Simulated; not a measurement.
Relative stability

The two ends of one reaction step of CHCl2F, singlet (PBE0-D4/def2-TZVP).

A:

```xyz
5
angstrom
C -0.0851 0.0681 -0.0516
Cl 1.5901 0.0819 -0.5884
Cl -0.4632 -1.3946 0.8496
H -0.7262 0.1047 -0.9295
F -0.3155 1.1398 0.7198
```

B:

```
5
angstrom
C 0.3013 -0.4368 -0.0176
Cl 1.8248 -0.4985 -0.7307
Cl -0.1470 -1.9181 0.6444
H -0.7197 1.0355 0.0362
F -1.2593 1.8178 0.0676
```

Program: an electronic-structure code. Basis: def2-TZVPP. Cores are frozen in the correlated methods. B3LYP uses VWN-RPA correlation.

Q: Which structure is lower at CCSD(T), and by how much? (Judge from chemistry; the value comes from the calculation.)

A: Computed: A, by 222.8 kJ/mol (electronic energy, against the other). By their contacts, A is CHCl₂F ([F][CH]([Cl])[Cl]) and B is a complex of CCl₂ + HF.

All methods give the same order:

| method | E(B) − E(A) (kJ/mol) |
| --- | --- |
| SPW92 | 247.3 |
| PBE-D4 | 217.0 |
| BLYP-D4 | 201.1 |
| r2SCAN-D4 | 231.7 |
| B97M-V | 226.7 |
| PBE0-D4 | 236.4 |
| B3LYP-D4 | 219.7 |
| r2SCAN0-D4 | 243.4 |
| BHLYP-D4 | 238.5 |
| CAM-B3LYP-D4 | 236.8 |
| wB97X-V | 243.0 |
| wB97M-V | 232.5 |
| B2PLYP | 222.7 |
| PBE-QIDH | 244.6 |
| RPA on PBE | 211.9 |
| HF | 235.6 |
| MP2 | 236.4 |
| CCSD | 229.5 |
| CCSD(T) | 222.8 |

T1 diagnostic: at most 0.018. The restricted Hartree–Fock reference is unstable towards an unrestricted one at one or more of these structures.

Labels in which every atom is bracketed show which atoms are joined, not bond orders.

For scale, one of the runs: CCSD(T)/def2-TZVPP, 160 basis functions, launched by `dft run in.yaml --threads 2 --pin off --events-out ev --progress --plain --max-ram 4352MiB`. Time: 32 s of wall clock on 2 CPU threads of an Arm Neoverse V1; the host was shared. Peak host memory: 1.2 GiB.
